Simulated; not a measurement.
An input meant for the cluster C3H5⁻ (charge -1, singlet).

```yaml
crystal:
  periodic: [false, false, false]
  atoms:
    - {symbol: C, position_ang: [-0.275082, 0.650617, 0.768403]}
    - {symbol: C, position_ang: [1.603574, 1.708675, -1.362569]}
    - {symbol: C, position_ang: [-1.413601, -2.158223, 0.831580]}
    - {symbol: H, position_ang: [2.428281, 3.940772, -1.295837]}
    - {symbol: H, position_ang: [-0.861927, -3.741027, -0.866009]}
    - {symbol: H, position_ang: [-0.905682, 2.142556, 2.530455]}
    - {symbol: H, position_ang: [-2.883134, -2.865378, 2.565717]}
    - {symbol: H, position_ang: [2.307549, 0.322030, -3.171740]}
basis:
  gaussian: {orbitals: def2-SVP}
total_charge: -1
hamiltonian: {xc: {name: SVWN5}}
output: {forces: true}
```

```sh
$ dft run in.yaml --threads 2 --pin off --events-out ev --progress --plain --max-ram 4352MiB
```

Output, abridged:

```
Functional definition: SVWN5
764 factors; their error is unknown
mean field evaluation 1: about -3104.1072 eV, gradient 5.5e1 eV
mean field evaluation 2: about -2941.0691 eV, gradient 1.8e2 eV
mean field evaluation 4: about -2901.0246 eV, gradient 1.9e2 eV
mean field evaluation 8: about -3125.4801 eV, gradient 1.1e0 eV
mean field evaluation 16: about -3126.5774 eV, gradient 2.7e-3 eV
mean field evaluation 32: about -3113.5757 eV, gradient 4.8e1 eV
mean field evaluation 64: about -3124.2220 eV, gradient 1.4e1 eV
mean field evaluation 96: about -3125.7371 eV, gradient 2.9e0 eV
mean field -3126.57728603 eV, -114.8995959913 hartree, gradient 2.9e-5 eV, S^2 0.000000; 5 other end points of the search recorded, 0 dependent functions left out
reference -3126.57734468 eV, -114.8995981466 hartree; 12, 12 occupied and 55, 55 virtual orbitals, 764 factors
Total energy: -3126.57734468 eV, -114.8995981466 hartree
Atom 0 at    -0.275082     0.650617     0.768403 Å, force    -0.226019     0.534802     0.631595 eV/Å
Atom 1 at     1.603574     1.708675    -1.362569 Å, force     0.378291     0.255339    -0.404839 eV/Å
Atom 2 at    -1.413601    -2.158223     0.831580 Å, force    -0.252367    -0.552828     0.053645 eV/Å
Atom 3 at     2.428281     3.940772    -1.295837 Å, force    -0.576316    -1.830246    -0.199948 eV/Å
Atom 4 at    -0.861927    -3.741027    -0.866009 Å, force    -0.536537     1.179630     1.447265 eV/Å
Atom 5 at    -0.905682     2.142556     2.530455 Å, force     0.525021    -1.242171    -1.467055 eV/Å
Atom 6 at    -2.883134    -2.865378     2.565717 Å, force     1.175301     0.413722    -1.472900 eV/Å
Atom 7 at     2.307549     0.322030    -3.171740 Å, force    -0.487374     1.241753     1.412237 eV/Å
Dipole moment:     0.003775    -0.008978    -0.010615 e Å
```

In this input the geometry is stretched to more than twice its size. The run converged. The result belongs to that input, not to the species as meant.

The highest occupied level of an anion often lies above zero with these methods, and sets without diffuse functions describe the outer electron poorly.

The calculation behind this (8 atoms in its input) took 3 s of wall time on 2 threads of Arm Neoverse N1. The host was shared, so the time is rough. The program was a development build.
